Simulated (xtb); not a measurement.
# singlet C4H7O− at GFN2-xTB

Aim: the solvation energy at fixed shape (GBSA, h2o) of singlet C4H7O− at GFN2-xTB, from 2 runs. 

The calculation is run with xtb 6.7.1.

1 further run of the same task is left out (set aside as unsound or not needed).

### Step 1. Starting point

The species is C4H7O− (12 atoms), meant as a singlet with charge -1. SMILES of the parent species: `[CH2]OC(=C)C`. The coordinates come from a GFN2-xTB relaxation. This is one conformer, not always the lowest. That shape belongs to the parent species and isn't relaxed for this state.

Bond lengths: C1–O2 1.339 Å, O2–C3 1.349 Å, C3–C4 1.343 Å, C3–C5 1.499 Å, C1–H6 1.071 Å, C1–H7 1.072 Å, C4–H8 1.074 Å, C4–H9 1.072 Å, C5–H10 1.085 Å, C5–H11 1.090 Å, C5–H12 1.090 Å. Some angles: C1–O2–C3 123.9°, O2–C3–C4 117.4°, O2–C3–C5 119.5°, C4–C3–C5 123.1°, O2–C1–H6 114.0°, O2–C1–H7 122.9°, C3–C4–H8 120.7°, C3–C4–H9 121.2°, C3–C5–H10 109.7°, C3–C5–H11 110.7°.

### Step 2. The energy at GFN2-xTB

input.inp

```
$scc
   guess=sad
$end
```

coord

```
$coord
     -1.816631518125      3.270076572359     -0.495542881661  c
     -2.065395065171      0.981807208049      0.555371610766  o
     -0.282003829578     -0.836052632057      0.440986488443  c
     -0.795215650504     -3.050830547380      1.569323060195  c
      2.149941411987     -0.318040906775     -0.915817971777  c
     -3.369646241865      4.515576163838     -0.133452458921  h
     -0.085169956437      3.920161256491     -1.320483924105  h
     -2.562090679768     -3.344078247399      2.523540266825  h
      0.539611294887     -4.573987598350      1.549839983851  h
      3.347517548946     -1.979771574464     -0.845028831149  h
      3.151193901858      1.256384413957     -0.041744050093  h
      1.787888783770      0.158755891730     -2.886991292375  h
$end
```

Started as:

```
xtb coord --iterations 100 --acc 0.01 --input input.inp --pop -v -c -1 | tee out.txt
```

The program printed, cut to the lines that bear on the results:

```text
* xtb version 6.7.1
[...]
          :  # basis functions                  27          :
[...]
          :  # electrons                        30          :
[...]
          :  Hamiltonian                  GFN2-xTB          :
[...]
          :  net charge                         -1          :
          :  unpaired electrons                  0          :
[...]
   *** convergence criteria satisfied after 16 iterations ***
[...]
         ::                     SUMMARY                     ::
         :::::::::::::::::::::::::::::::::::::::::::::::::::::
         :: total energy             -16.245709247897 Eh    ::
         :: gradient norm              0.108696122127 Eh/a0 ::
         :: HOMO-LUMO gap              2.032913558884 eV    ::
         ::.................................................::
         :: HOMO orbital eigv.        -0.542283247465 eV    ::
         :: LUMO orbital eigv.         1.490630311419 eV    ::
         ::.................................................::
         :: SCC energy               -16.460933471932 Eh    ::
         :: -> isotropic ES            0.139081991679 Eh    ::
         :: -> anisotropic ES          0.011897106438 Eh    ::
         :: -> anisotropic XC          0.005925158088 Eh    ::
         :: -> dispersion             -0.007470845895 Eh    ::
         :: repulsion energy           0.215224224035 Eh    ::
         :: add. restraining           0.000000000000 Eh    ::
         :: total charge              -1.000000000000 e     ::
[...]
        15        2.0000           -0.0199285              -0.5423 (HOMO)
        16                          0.0547797               1.4906 (LUMO)
[...]
     #   Z          covCN         q      C6AA      α(0)
     1   6 c        2.731    -0.169    32.368     9.314
     2   8 o        1.711    -0.280    18.652     5.831
     3   6 c        2.835     0.083    26.133     8.377
     4   6 c        2.841    -0.232    34.222     9.587
     5   6 c        3.755    -0.079    22.064     6.698
     6   1 h        0.926    -0.099     5.525     3.676
     7   1 h        0.926    -0.106     5.764     3.754
     8   1 h        0.926    -0.048     4.052     3.148
     9   1 h        0.926    -0.066     4.513     3.322
    10   1 h        0.925    -0.008     3.195     2.795
    11   1 h        0.924     0.001     3.048     2.730
    12   1 h        0.925     0.003     3.001     2.709
[...]
     #   Z sym  total        # sym  WBO       # sym  WBO       # sym  WBO
 ---------------------------------------------------------------------------
     1   6 c    3.383 --     2 o    0.982     6 h    0.969     7 h    0.966
                             3 c    0.249     4 c    0.189
     2   8 o    2.344 --     3 c    1.147     1 c    0.982     4 c    0.158
     3   6 c    3.895 --     4 c    1.475     2 o    1.147     5 c    1.004
                             1 c    0.249
     4   6 c    3.806 --     3 c    1.475     8 h    0.978     9 h    0.978
                             1 c    0.189     2 o    0.158
     5   6 c    3.993 --     3 c    1.004    10 h    0.988    12 h    0.977
                            11 h    0.976
     6   1 h    0.990 --     1 c    0.969
     7   1 h    0.989 --     1 c    0.966
     8   1 h    0.998 --     4 c    0.978
     9   1 h    0.995 --     4 c    0.978
[...]
molecular dipole:
                 x           y           z       tot (Debye)
 q only:        1.290      -0.545      -0.402
   full:        1.537      -0.453      -0.434       4.219
molecular quadrupole (traceless):
[...]
          | TOTAL ENERGY              -16.245709247897 Eh   |
          | GRADIENT NORM               0.108696122127 Eh/α |
          | HOMO-LUMO GAP               2.032913558884 eV   |
           -------------------------------------------------
[...]
```

Standard error:

```text
normal termination of xtb
```

Run time: 0.025 s. Hardware: 1 thread of Intel Xeon 6975P-C (Granite Rapids), shared host.

### Step 3. A single-point energy at GFN2-xTB (GBSA h2o)

input.inp

```
$chrg -1
$spin 0
$scc
   guess=sad
$end
```

coord is that of step 2.

Started as:

```
xtb coord --iterations 100 --acc 0.01 --input input.inp --gbsa h2o --sp --pop -v --gfn 2 > out.txt 2> xtb.err
```

The program printed, cut to the lines that bear on the results:

```text
* xtb version 6.7.1
[...]
      * Solvation model:               GBSA
        Solvent                        h2o
[...]
        Solvent mass                       1.8000E+01 g/mol
[...]
          :  # basis functions                  27          :
[...]
          :  # electrons                        30          :
[...]
          :  Hamiltonian                  GFN2-xTB          :
[...]
          :  net charge                         -1          :
          :  unpaired electrons                  0          :
[...]
   *** convergence criteria satisfied after 16 iterations ***
[...]
         ::                     SUMMARY                     ::
         :::::::::::::::::::::::::::::::::::::::::::::::::::::
         :: total energy             -16.335058183421 Eh    ::
         :: total w/o Gsasa/hb       -16.333587047974 Eh    ::
         :: gradient norm              0.104840647327 Eh/a0 ::
         :: HOMO-LUMO gap              2.085716659885 eV    ::
         ::.................................................::
         :: HOMO orbital eigv.        -5.250397006343 eV    ::
         :: LUMO orbital eigv.        -3.164680346458 eV    ::
         ::.................................................::
         :: SCC energy               -16.550282407456 Eh    ::
         :: -> isotropic ES            0.146163361108 Eh    ::
         :: -> anisotropic ES          0.010385175768 Eh    ::
         :: -> anisotropic XC          0.006179448393 Eh    ::
         :: -> dispersion             -0.007460949910 Eh    ::
         :: -> Gsolv                  -0.091003834138 Eh    ::
         ::    -> Gelec               -0.089532698691 Eh    ::
[...]
        15        2.0000           -0.1929485              -5.2504 (HOMO)
        16                         -0.1162999              -3.1647 (LUMO)
[...]
molecular dipole:
                 x           y           z       tot (Debye)
 q only:        1.587      -0.901      -0.408
   full:        1.742      -0.750      -0.413       4.933
molecular quadrupole (traceless):
[...]
          | TOTAL ENERGY              -16.335058183421 Eh   |
          | GRADIENT NORM               0.104840647327 Eh/α |
          | HOMO-LUMO GAP               2.085716659885 eV   |
           -------------------------------------------------
[...]
```

Standard error:

```text
normal termination of xtb
```

Run time: 0.025 s. Hardware: 1 thread of Intel Xeon 6975P-C (Granite Rapids), shared host.

### Step 4. Results

At GFN2-xTB:

```
                                        quantity          value
                         gas phase: total energy   -16.24571 Eh
                          gas phase: HOMO energy       -0.54 eV
                          gas phase: LUMO energy        1.49 eV
                        gas phase: HOMO–LUMO gap        2.03 eV
                    gas phase: dispersion energy  -19.61 kJ/mol
       gas phase: mean polarisability (D4 model)     61.9 bohr³
                         GBSA, h2o: total energy   -16.33506 Eh
                          GBSA, h2o: HOMO energy       -5.25 eV
                          GBSA, h2o: LUMO energy       -3.16 eV
                        GBSA, h2o: HOMO–LUMO gap        2.09 eV
                    GBSA, h2o: dispersion energy  -19.59 kJ/mol
           GBSA, h2o: solvent term in the energy  -238.9 kJ/mol
       GBSA, h2o: mean polarisability (D4 model)     61.9 bohr³
energy change from gas to solvent at fixed shape      -2.431 eV
```

The solvent model (GBSA, h2o) lowers the energy by 2.43 eV (−235 kJ/mol) at the same shape.
